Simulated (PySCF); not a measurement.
A series of substituents X on one scaffold: formyl-X. All species are isolated molecules in the gas phase. One relaxed conformer stands for each flexible species; it need not be the lowest. Strings in code marks are SMILES.

All values below come from M06-2X/def2-TZVP // B3LYP-D3(BJ)/def2-TZVP (PySCF). Delta-SCF ions had no search for a lower state. Excitations are Tamm–Dancoff values on a coarser integration grid. The basis has no diffuse functions, so Rydberg states are missing or too high.

A: X = H (`C=O`)
B: X = methoxy (`COC=O` (C–O–C–O torsion 0°))
C: X = methyl

Question: A design calls for the lowest brightest of the four lowest singlets (TDA) in this set. Which member fits?

Answer: B (8.51 eV); next is A (8.79 eV).
